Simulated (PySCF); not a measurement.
# C6H6: electronic structure in real space, part 2 of 2

For C6H6, the scripts below compute its lowest excited states and see where an electron leaves and enters.

PySCF 2.14.0; Gaussian basis, gas phase. Earlier steps stand in the parts before.

## Step 4: Removing and adding an electron (HF/def2-svpd)

Input file input.py:

```python
import numpy as np
from pyscf import gto, scf, dft
from pyscf.scf import atom_ks, atom_hf
from scipy.linalg import block_diag

def solve(mol, dm0=None, hcore=None):
    mf = scf.UHF(mol) if mol.spin else scf.RHF(mol)
    mf = mf.density_fit(auxbasis='def2-universal-jkfit')
    mf.conv_tol, mf.max_cycle = 1e-8, 80
    if hcore is not None:
        mf.get_hcore = lambda *args: hcore
    mf.kernel(dm0)
    if not mf.converged:
        mf = mf.newton().run(mf.mo_coeff, mf.mo_occ, max_cycle=30)
    assert mf.converged, 'SCF not converged'
    return mf

mol = gto.M(atom='''
C      1.33740     0.35839     0.00000
C      0.35832     1.33742     0.00000
C     -0.97909     0.97902     0.00000
C     -1.33741    -0.35840     0.00000
C     -0.35833    -1.33743     0.00000
C      0.97911    -0.97900     0.00000
H      2.38105     0.63806     0.00000
H      0.63794     2.38108     0.00000
H     -1.74312     1.74301     0.00000
H     -2.38106    -0.63807     0.00000
H     -0.63795    -2.38109     0.00000
H      1.74317    -1.74296     0.00000
''', basis='def2-svpd', charge=0, spin=0, verbose=4)
mf = solve(mol)
out = dict(e0=mf.e_tot, dm0=mf.make_rdm1(), c=mf.mo_coeff, occ=mf.mo_occ, eps=mf.mo_energy)
for name, dq, spin in [('cation', 1, 1), ('anion', -1, 1)]:
    ion = mol.copy().set(charge=mol.charge + dq, spin=spin).build()
    mi = solve(ion)
    if spin and dq > 0 and mol.nao < 130:
        c, _, stable, _ = mi.stability(return_status=True)
        if not stable:
            mi = solve(ion, mi.make_rdm1(c, mi.mo_occ))
    print(name, 'vertical energy change / eV', (mi.e_tot - mf.e_tot) * 27.211386)
    out.update({'e_' + name: mi.e_tot, 'dm_' + name: mi.make_rdm1(), 's2_' + name: mi.spin_square()[0], 'eps_' + name: mi.mo_energy, 'occ_' + name: mi.mo_occ})
# spherically averaged free atoms, for the promolecule
atm = scf.atom_hf.get_atm_nrhf(mol)
pro = block_diag(*[(atm[a[0]][2] * atm[a[0]][3]) @ atm[a[0]][2].T for a in mol._atom])
np.savez('result.npz', pro=pro, **out)
```

Command:

```sh
$ OMP_NUM_THREADS=1 python input.py
```

Log:

```text
[ENV] PYSCF_TMPDIR <dir>
[ENV] PYSCF_MAX_MEMORY 1375
[INPUT] verbose = 4
[INPUT] num. atoms = 12
[INPUT] num. electrons = 42
[INPUT] charge = 0
[INPUT] spin (= nelec alpha-beta = 2S) = 0
[INPUT] symmetry False subgroup None
[INPUT] Mole.unit = angstrom
[INPUT] Symbol           X                Y                Z      unit          X                Y                Z       unit  Magmom
[INPUT]  1 C      1.337400000000   0.358390000000   0.000000000000 AA    2.527319718993   0.677258945783   0.000000000000 Bohr   0.0
[INPUT]  2 C      0.358320000000   1.337420000000   0.000000000000 AA    0.677126664954   2.527357513516   0.000000000000 Bohr   0.0
[INPUT]  3 C     -0.979090000000   0.979020000000   0.000000000000 AA   -1.850211951300   1.850079670472   0.000000000000 Bohr   0.0
[INPUT]  4 C     -1.337410000000  -0.358400000000   0.000000000000 AA   -2.527338616255  -0.677277843044   0.000000000000 Bohr   0.0
[INPUT]  5 C     -0.358330000000  -1.337430000000   0.000000000000 AA   -0.677145562215  -2.527376410777   0.000000000000 Bohr   0.0
[INPUT]  6 C      0.979110000000  -0.979000000000   0.000000000000 AA    1.850249745823  -1.850041875949   0.000000000000 Bohr   0.0
[INPUT]  7 H      2.381050000000   0.638060000000   0.000000000000 AA    4.499532388896   1.205758651040   0.000000000000 Bohr   0.0
[INPUT]  8 H      0.637940000000   2.381080000000   0.000000000000 AA    1.205531883905   4.499589080679   0.000000000000 Bohr   0.0
[INPUT]  9 H     -1.743120000000   1.743010000000   0.000000000000 AA   -3.294019402252   3.293811532378   0.000000000000 Bohr   0.0
[INPUT] 10 H     -2.381060000000  -0.638070000000   0.000000000000 AA   -4.499551286157  -1.205777548301   0.000000000000 Bohr   0.0
[INPUT] 11 H     -0.637950000000  -2.381090000000   0.000000000000 AA   -1.205550781166  -4.499607977941   0.000000000000 Bohr   0.0
[INPUT] 12 H      1.743170000000  -1.742960000000   0.000000000000 AA    3.294113888558  -3.293717046072   0.000000000000 Bohr   0.0

nuclear repulsion = 204.870343535948
number of shells = 72
number of NR pGTOs = 240
number of NR cGTOs = 168
basis = def2-svpd
ecp = {}

******** <class 'pyscf.df.df_jk.DFRHF'> ********
method = DFRHF
initial guess = minao
damping factor = 0
level_shift factor = 0
DIIS = <class 'pyscf.scf.diis.CDIIS'>
diis_start_cycle = 1
diis_space = 8
diis_damp = 0
SCF conv_tol = 1e-08
SCF conv_tol_grad = None
SCF max_cycles = 80
direct_scf = False
Set gradient conv threshold to 0.0001
Initial guess from minao.
******** <class 'pyscf.df.df.DF'> ********
auxbasis = def2-universal-jkfit
init E= -232.248152088984
[... the frontier-level lines of each cycle are left out ...]
cycle= 1 E= -230.474912025635  delta_E= 1.77  |g|= 0.408  |ddm|= 15.5
cycle= 2 E= -230.535368268462  delta_E= -0.0605  |g|= 0.105  |ddm|= 2.43
cycle= 3 E= -230.539708052176  delta_E= -0.00434  |g|= 0.0267  |ddm|= 1.34
cycle= 4 E= -230.539922235539  delta_E= -0.000214  |g|= 0.00523  |ddm|= 0.159
cycle= 5 E= -230.539931603272  delta_E= -9.37e-06  |g|= 0.000973  |ddm|= 0.0517
cycle= 6 E= -230.539932257914  delta_E= -6.55e-07  |g|= 0.000198  |ddm|= 0.00644
cycle= 7 E= -230.539932289371  delta_E= -3.15e-08  |g|= 2.1e-05  |ddm|= 0.00176
cycle= 8 E= -230.539932289697  delta_E= -3.26e-10  |g|= 3.05e-06  |ddm|= 0.000371
Extra cycle  E= -230.5399322897  delta_E= -3.18e-12  |g|= 1.59e-06  |ddm|= 5.42e-05
converged SCF energy = -230.5399322897

******** <class 'pyscf.df.df_jk.DFUHF'> ********
method = DFUHF
initial guess = minao
damping factor = 0
level_shift factor = 0
DIIS = <class 'pyscf.scf.diis.CDIIS'>
diis_start_cycle = 1
diis_space = 8
diis_damp = 0
SCF conv_tol = 1e-08
SCF conv_tol_grad = None
SCF max_cycles = 80
direct_scf = False
number electrons alpha = 21  beta = 20
Set gradient conv threshold to 0.0001
******** <class 'pyscf.df.df.DF'> ********
auxbasis = def2-universal-jkfit
init E= -232.248152088986



cycle= 1 E= -230.11563530024  delta_E= 2.13  |g|= 0.399  |ddm|= 10.9
cycle= 2 E= -230.227762053855  delta_E= -0.112  |g|= 0.144  |ddm|= 1.64
cycle= 3 E= -230.240782542122  delta_E= -0.013  |g|= 0.0473  |ddm|= 1.45
cycle= 4 E= -230.243438263455  delta_E= -0.00266  |g|= 0.0173  |ddm|= 0.282
cycle= 5 E= -230.244135650886  delta_E= -0.000697  |g|= 0.011  |ddm|= 0.11
cycle= 6 E= -230.244580088532  delta_E= -0.000444  |g|= 0.0053  |ddm|= 0.119
cycle= 7 E= -230.244689475235  delta_E= -0.000109  |g|= 0.00413  |ddm|= 0.0444
cycle= 8 E= -230.244777743741  delta_E= -8.83e-05  |g|= 0.00374  |ddm|= 0.0287
cycle= 9 E= -230.244977094232  delta_E= -0.000199  |g|= 0.0035  |ddm|= 0.0618
cycle= 10 E= -230.245178513841  delta_E= -0.000201  |g|= 0.00299  |ddm|= 0.0697
cycle= 11 E= -230.245580506675  delta_E= -0.000402  |g|= 0.00397  |ddm|= 0.243
cycle= 12 E= -230.245537014384  delta_E= 4.35e-05  |g|= 0.00195  |ddm|= 0.0831
cycle= 13 E= -230.245615610169  delta_E= -7.86e-05  |g|= 0.00219  |ddm|= 0.119
cycle= 14 E= -230.245621655124  delta_E= -6.04e-06  |g|= 0.000327  |ddm|= 0.0241
cycle= 15 E= -230.245623679421  delta_E= -2.02e-06  |g|= 0.000229  |ddm|= 0.0186
cycle= 16 E= -230.24562376694  delta_E= -8.75e-08  |g|= 7.15e-05  |ddm|= 0.00188
cycle= 17 E= -230.245623772484  delta_E= -5.54e-09  |g|= 3.11e-05  |ddm|= 0.00134
Extra cycle  E= -230.245623773576  delta_E= -1.09e-09  |g|= 1.71e-05  |ddm|= 0.000206
converged SCF energy = -230.245623773576  <S^2> = 0.86592805  2S+1 = 2.1127499
cation vertical energy change / eV 8.00854263533056

******** <class 'pyscf.df.df_jk.DFUHF'> ********
method = DFUHF
initial guess = minao
damping factor = 0
level_shift factor = 0
DIIS = <class 'pyscf.scf.diis.CDIIS'>
diis_start_cycle = 1
diis_space = 8
diis_damp = 0
SCF conv_tol = 1e-08
SCF conv_tol_grad = None
SCF max_cycles = 80
direct_scf = False
number electrons alpha = 22  beta = 21
Set gradient conv threshold to 0.0001
******** <class 'pyscf.df.df.DF'> ********
auxbasis = def2-universal-jkfit
init E= -232.248152088986




cycle= 1 E= -230.365083837584  delta_E= 1.88  |g|= 0.319  |ddm|=   11
cycle= 2 E= -230.434798545018  delta_E= -0.0697  |g|= 0.121  |ddm|= 2.51
cycle= 3 E= -230.443818509979  delta_E= -0.00902  |g|= 0.0561  |ddm|= 0.72
cycle= 4 E= -230.446237442452  delta_E= -0.00242  |g|= 0.0139  |ddm|= 0.462
cycle= 5 E= -230.44674702235  delta_E= -0.00051  |g|= 0.00746  |ddm|= 0.119
cycle= 6 E= -230.44695442604  delta_E= -0.000207  |g|= 0.00307  |ddm|= 0.0891
cycle= 7 E= -230.446989126256  delta_E= -3.47e-05  |g|= 0.00224  |ddm|= 0.0249
cycle= 8 E= -230.44701351589  delta_E= -2.44e-05  |g|= 0.00196  |ddm|= 0.0179
cycle= 9 E= -230.447046121677  delta_E= -3.26e-05  |g|= 0.00192  |ddm|= 0.0221
cycle= 10 E= -230.447084181546  delta_E= -3.81e-05  |g|= 0.00187  |ddm|= 0.025
cycle= 11 E= -230.447193486403  delta_E= -0.000109  |g|= 0.00174  |ddm|= 0.0743
cycle= 12 E= -230.447417653294  delta_E= -0.000224  |g|= 0.00184  |ddm|= 0.198
cycle= 13 E= -230.447352480213  delta_E= 6.52e-05  |g|= 0.00155  |ddm|= 0.0765
cycle= 14 E= -230.447482584561  delta_E= -0.00013  |g|= 0.00378  |ddm|= 0.276
cycle= 15 E= -230.447493290744  delta_E= -1.07e-05  |g|= 0.000798  |ddm|= 0.0903
cycle= 16 E= -230.447505506835  delta_E= -1.22e-05  |g|= 0.00132  |ddm|= 0.0646
cycle= 17 E= -230.447508795214  delta_E= -3.29e-06  |g|= 0.000255  |ddm|= 0.0147
cycle= 18 E= -230.447509576582  delta_E= -7.81e-07  |g|= 0.000128  |ddm|= 0.0121
cycle= 19 E= -230.447509605838  delta_E= -2.93e-08  |g|= 0.000118  |ddm|= 0.00312
cycle= 20 E= -230.447509600533  delta_E= 5.31e-09  |g|= 0.000154  |ddm|= 0.00929
cycle= 21 E= -230.447509679148  delta_E= -7.86e-08  |g|= 2.9e-05  |ddm|= 0.00506
cycle= 22 E= -230.447509681575  delta_E= -2.43e-09  |g|= 2.19e-06  |ddm|= 0.000651
Extra cycle  E= -230.447509681582  delta_E= -6.88e-12  |g|= 1.45e-06  |ddm|= 1.85e-05
converged SCF energy = -230.447509681582  <S^2> = 0.82268463  2S+1 = 2.0714098
anion vertical energy change / eV 2.5149472646256186
Spherically averaged atomic HF for {'H', 'C'}

******** <class 'pyscf.scf.atom_hf.AtomSphAverageRHF'> ********
method = AtomSphAverageRHF
initial guess = minao
damping factor = 0
level_shift factor = 0
DIIS = <class 'pyscf.scf.diis.CDIIS'>
diis_start_cycle = 1
diis_space = 8
diis_damp = 0
SCF conv_tol = 1e-09
SCF conv_tol_grad = None
SCF max_cycles = 50
direct_scf = True
direct_scf_tol = 1e-13
atom = C
Set gradient conv threshold to 3.16228e-05
init E= -37.2333598313489
cycle= 1 E= -37.2802087424365  delta_E= -0.0468  |g|=    0  |ddm|= 0.48
cycle= 2 E= -37.2842589082489  delta_E= -0.00405  |g|=    0  |ddm|= 0.191
cycle= 3 E= -37.2846816658957  delta_E= -0.000423  |g|=    0  |ddm|= 0.0402
cycle= 4 E= -37.2846846391666  delta_E= -2.97e-06  |g|=    0  |ddm|= 0.00583
cycle= 5 E= -37.2846846404257  delta_E= -1.26e-09  |g|=    0  |ddm|= 0.000198
cycle= 6 E= -37.2846846404335  delta_E= -7.89e-12  |g|=    0  |ddm|= 2.35e-05
Extra cycle  E= -37.2846846404337  delta_E= -1.63e-13  |g|=    0  |ddm|= 1.27e-06
Atomic HF for atom  C  converged. SCF energy = -37.2846846404337

******** 1 electron system ********
Atomic HF for atom  H  converged. SCF energy = -0.499278405714347
```

Wall time 7.7 s (1 thread of AMD EPYC 9R45 (Zen 5), shared host); peak memory 0.46 GiB.

## Step 5: What came out

This closing draws on all 2 parts.

| quantity | value |
| --- | --- |
| lowest singlet excitation (PBE0/6-311+g**) | 5.56 eV |

All values hold at the given geometry, in the gas phase.
